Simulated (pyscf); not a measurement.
`[OH][GaH][Cl]` + `[H][H]` → `[Cl][GaH2]` + `[OH2]`, a four-centre exchange (singlet surface; Ga–O, H–H broken, Ga–H, H–O formed). Optimised with ωB97X-D3(BJ)/def2-SVP in PySCF. Energies in kJ/mol from the separated reactants.

Small-basis levels: PySCF, no dispersion term, spherical d functions. AM1 to PM7: differences of heats of formation from MOPAC, which are fitted to 298 K values and so differ in kind from electronic energies by zero-point and thermal terms. GFN2-xTB: tblite. 

| level | barrier | reaction energy |
|---|---|---|
| HF/6-31G*+LANL2DZ | ? | +61.4 |
| SVWN5/6-31G*+LANL2DZ | ? | +88.7 |
| B3LYP/STO-3G | 174.6 | +167.4 |
| B3LYP/3-21G | 98.7 | +172.5 |
| B3LYP/6-311+G**+LANL2DZ | 102.0 | +49.8 |
| PBE/def2-SVP | 65.2 | +59.2 |
| B3LYP/def2-SVP | 87.2 | +55.5 |
| GFN2-xTB | 71.0 | +75.3 |
| AM1 | 39.2 | -64.5 |
| ωB97M-D3(BJ)/def2-TZVP | ? | +46.5 |

Task: Complete the blanks.

Result: 
- HF/6-31G*+LANL2DZ, barrier: 164.1
- SVWN5/6-31G*+LANL2DZ, barrier: 54.8
- ωB97M-D3(BJ)/def2-TZVP, barrier: 96.8

Against the last row the barrier runs from -57.6 (AM1) to +77.8 kJ/mol (B3LYP/STO-3G). At SVWN5/6-31G*+LANL2DZ, B3LYP/3-21G, GFN2-xTB this geometry lies under one side, so the entry may be no barrier of that level: it is a single point on another level's saddle. ωB97M-D3(BJ)/def2-TZVP has limits of its own. On the product side the descent ends in an adduct with a Ga–O contact, 79.6 kJ/mol under the separated species and 123.3 kJ/mol under the saddle at ωB97X-D3(BJ)/def2-TZVP. What is counted as broken (Ga–O) persists as a longer contact in the product adduct; parting that adduct is a step of its own. At the saddle there is also a short Ga–H contact that neither side keeps. One saddle was located; it need not be the lowest between these sides. In the def2 sets elements up to Kr have no core potential.
